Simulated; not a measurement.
System: rock-salt CdO. Method: r²SCAN0 (PAW).

Run with plane-wave cutoff 600 eV, 8×8×8 k mesh, scalar-relativistic PAW data made under PBE.

Computed at the level's own relaxed cell.

```yaml
crystal:
  lattice:
    - [0.00000, 2.33686, 2.33686]
    - [2.33686, 0.00000, 2.33686]
    - [2.33686, 2.33686, 0.00000]
  atoms:
    - { symbol: Cd, position: [0.00000, 0.00000, 0.00000] }
    - { symbol: O, position: [0.50000, 0.50000, 0.50000] }
```

**Question.** Give the elastic tensor (Voigt notation, GPa, ions relaxed, in the Cartesian axes of the cell as printed).

**Answer.** 
```
  237.8   121.2   121.2     0.0     0.0     0.0
  121.2   237.8   121.2     0.0     0.0     0.0
  121.2   121.2   237.8     0.0     0.0     0.0
    0.0     0.0     0.0    59.8     0.0     0.0
    0.0     0.0     0.0     0.0    59.8     0.0
    0.0     0.0     0.0     0.0     0.0    59.8
```

Computed values are for the static lattice.
